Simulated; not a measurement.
This session for an active-space calculation of BClH₄Si, SMILES [SiH3]BCl with the Python package of the program (0.2.0) holds a mistake.

Input file `bclh4si.xyz`:
```text
7

Si   -0.61317    0.47656   -0.27237
B     0.86071   -0.57118    0.52980
Cl    1.55591   -1.86025   -0.32512
H    -1.79858   -0.34572   -0.55233
H    -0.23821    1.08915   -1.55406
H    -1.08129    1.57801    0.57698
H     1.31462   -0.36656    1.59710
```

Notebook, run cell by cell (the value of a cell's last expression is shown):

```python
import dft as az
```

```python
SETTINGS = {
    "cutoff_ev": "def2-SVP",
}
```

```python
geometry = az.Crystal.molecule_from_extxyz("bclh4si.xyz")
```

```python
model = (
    geometry.calculation()
    .basis(SETTINGS["cutoff_ev"])
    .correlation(active_electrons=4, active_orbitals=4)
)
for method in [None]:
    summary = (model if method is None else model.correlation(method)).run(threads=1).report
    space = summary["configurations"]
    state = space["states"][0]
    print(method or "casscf", f"total {summary['free_energy_ev'] / 27.211386246:.6f} Ha, active-space state {state['energy']['hartree']:.6f} Ha, mean field {summary['reference_energy_ev'] / 27.211386246:.6f} Ha")
    print("  determinants", state["n_determinants"], " natural occupations", [round(n, 3) for n in space["natural_occupations"]])
print("effectively unpaired electrons, sum of min(n, 2 - n):", round(sum(min(n, 2 - n) for n in space["natural_occupations"]), 3))
```

    Traceback (most recent call last):
      File "<cell 4>", line 3, in <module>
        .basis(SETTINGS["cutoff_ev"])
         ~~~~~^^^^^^^^^^^^^^^^^^^^^^^
      ...
    dft.errors.InputError: .basis: cutoff (an energy: a number in eV, or e.g. 30 * az.Ry) is a number, got 'def2-SVP'

What is wrong, and how is it mended?

The fault: the basis name must go under gaussian=. The change:

```diff
--- before
+++ after
@@
 SETTINGS = {
-    "cutoff_ev": "def2-SVP",
+    "basis_set": "def2-SVP",
 }
@@
     geometry.calculation()
-    .basis(SETTINGS["cutoff_ev"])
+    .basis(gaussian=SETTINGS["basis_set"])
     .correlation(active_electrons=4, active_orbitals=4)
```

Run as a notebook:

(earlier cells as before)

```python
SETTINGS = {
    "basis_set": "def2-SVP",
}
```

```python
geometry = az.Crystal.molecule_from_extxyz("bclh4si.xyz")
```

```python
model = (
    geometry.calculation()
    .basis(gaussian=SETTINGS["basis_set"])
    .correlation(active_electrons=4, active_orbitals=4)
)
for method in [None]:
    summary = (model if method is None else model.correlation(method)).run(threads=1).report
    space = summary["configurations"]
    state = space["states"][0]
    print(method or "casscf", f"total {summary['free_energy_ev'] / 27.211386246:.6f} Ha, active-space state {state['energy']['hartree']:.6f} Ha, mean field {summary['reference_energy_ev'] / 27.211386246:.6f} Ha")
    print("  determinants", state["n_determinants"], " natural occupations", [round(n, 3) for n in space["natural_occupations"]])
print("effectively unpaired electrons, sum of min(n, 2 - n):", round(sum(min(n, 2 - n) for n in space["natural_occupations"]), 3))
```

    casscf total -775.223472 Ha, active-space state -775.223472 Ha, mean field -775.197286 Ha
      determinants 36  natural occupations [1.984, 1.98, 0.02, 0.016]
    effectively unpaired electrons, sum of min(n, 2 - n): 0.073

Total energies depend on the basis set; only differences at equal settings carry meaning. The geometry is a force-field or estimated start, not a minimum of this method, and the basis set is short of its limit. The active space starts as a window about the frontier orbitals and is then optimised, not chosen by chemistry. Finished in 10 s on 1 thread of Arm Neoverse V1, with other jobs on the host, peak memory 0.2 GiB.

(Lines on the test bed's own set-up are left out of the output.)
